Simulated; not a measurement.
Input file:

```yaml
crystal:
  periodic: [false, false, false]
  atoms:
    - {symbol: W, position_ang: [0.000000, 0.000000, 0.000000]}
    - {symbol: H, position_ang: [0.000000, 0.000000, 4.545000]}
basis:
  gaussian: {orbitals: def2-SVP}
total_charge: 1
correlation: {method: sc_nevpt2, electrons: outside_noble_gas, active_space: {window: {electrons: 2, orbitals: 7}}}
scf: {lower_state_search: off}
output: {forces: true}
```

```sh
$ dft run in.yaml --threads 1 --pin off --events-out ev --progress --plain --max-ram 2393MiB
```

Output:

```
these checks for a lower state are left out or cut short: stability, starts, cluster_reference, orbital_swaps, neighbouring_geometries, increment
368 factors; integrals over basis functions are off by at most 5.4e-4 eV
mean field evaluation 1: about -1798.4094 eV, gradient 1.8e1 eV
mean field evaluation 2: about -1798.4113 eV, gradient 1.8e1 eV
mean field evaluation 4: about -1802.1739 eV, gradient 4.7e0 eV
mean field evaluation 8: about -1803.3343 eV, gradient 3.0e0 eV
mean field evaluation 16: about -1804.1837 eV, gradient 3.4e-4 eV
mean field -1804.18374354 eV, -66.3025296556 hartree, gradient 2.3e-6 eV, S^2 0.000000; 0 other end points of the search recorded, 0 dependent functions left out
reference -1804.18374354 eV, -66.3025296556 hartree; 7, 7 occupied and 30, 30 virtual orbitals, 368 factors
state -1807.90253725 eV, -66.4391928036 hartree
state -1807.90253725 eV, -66.4391928036 hartree; corrected -1809.28337109 eV, -66.4899375113 hartree
WARN: part of the search for orbitals was left unfinished (see `second_try_failure`), so a lower minimum may have been missed
WARN: 5 active orbitals are nearly empty or full. The corrections depend on them more than the energy does, and are more stable in an active space without them
the calculation of the forces begins
WARN: the results are in doubt because the search for orbitals is unfinished: gradient 3.4e-6 eV, tolerance 4.2e-6 eV
WARN: the results are in doubt because the orbitals' stability test didn't confirm a minimum
Error: the response of the orbitals did not converge: a residual of 3.01e1 eV is left
```

The run gave no result to rely on (not converged).

Ran on 1 thread of Arm Neoverse V1, shared host: 62 s wall, 0.16 GiB peak host memory.
